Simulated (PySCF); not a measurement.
An unknown gives this computed stick spectrum. Level of theory: PySCF, TDDFT CAM-B3LYP/def2-SVPD, vertical, gas phase, core orbitals frozen in the response. Geometries: PBE0-D3(BJ)/def2-SVP, one conformer each. Relativistic effects are left out although some hold elements past zinc.

| state | E (eV) | f |
| --- | --- | --- |
| S1 | 2.17 | 0.0001 |
| S2 | 4.29 | 0.0002 |
| S3 | 4.67 | 0.233 |
| S4 | 6.30 | 0.048 |
| S5 | 6.39 | 0.095 |
| S6 | 6.42 | 0.094 |
| S7 | 6.56 | 0.0018 |
| S8 | 6.65 | 0.0011 |
| S9 | 7.22 | 0.085 |
| S10 | 7.36 | 0.0000 |

Orbital energies (eV): HOMO-3 -11.24, HOMO-2 -9.96, HOMO-1 -9.11, HOMO -8.00, LUMO -1.77, LUMO+1 1.17, LUMO+2 1.50.

Task: Which structure fits?
A. `N#CCC(N)=S`
B. `c1ccsc1`
C. `C#CC(C)=S`
D. `CC#[C][GaH2]`
E. `C#C[C@@H]1CS1`

Result: C. Its S1, at 2.17 eV, is the lowest among the candidates; the nearest of the others has S1 at 3.47 eV. S1 is HOMO→LUMO (98%). Löwdin shares by element: HOMO sulfur 76%, carbon 20% or more; LUMO carbon 52% or more, sulfur 38%. At the same level the other candidates give, for their lowest levels:
- `c1ccsc1`: 5.85 eV (f 0.082); 5.93 eV (f 0.095); 6.40 eV (f 0.006); 6.44 eV (f 0.000); 6.83 eV (f 0.000); T1 3.78 eV; HOMO -8.19, LUMO 0.61 eV
- `C#C[C@@H]1CS1`: 4.56 eV (f 0.002); 5.94 eV (f 0.019); 6.09 eV (f 0.024); 6.23 eV (f 0.047); 6.28 eV (f 0.019); T1 4.09 eV; HOMO -8.20, LUMO 0.39 eV
- `CC#[C][GaH2]`: 4.34 eV (f 0.000); 5.22 eV (f 0.093); 5.67 eV (f 0.000); 6.42 eV (f 0.017); 6.50 eV (f 0.000); T1 4.11 eV; HOMO -8.72, LUMO -0.85 eV
- `N#CCC(N)=S`: 3.47 eV (f 0.000); 5.13 eV (f 0.198); 5.94 eV (f 0.080); 6.30 eV (f 0.009); 6.47 eV (f 0.062); T1 3.17 eV; HOMO -8.05, LUMO -0.47 eV
Triplets come from the Tamm–Dancoff approximation.

Run times: 5 timed runs behind this (TDDFT CAM-B3LYP/def2-SVPD; inputs of 9 to 10 atoms) took 23 s to 4.6 min of wall time each (median 49 s), on one thread of Arm Neoverse V2 (where recorded). Some hosts were shared, so the times are rough.
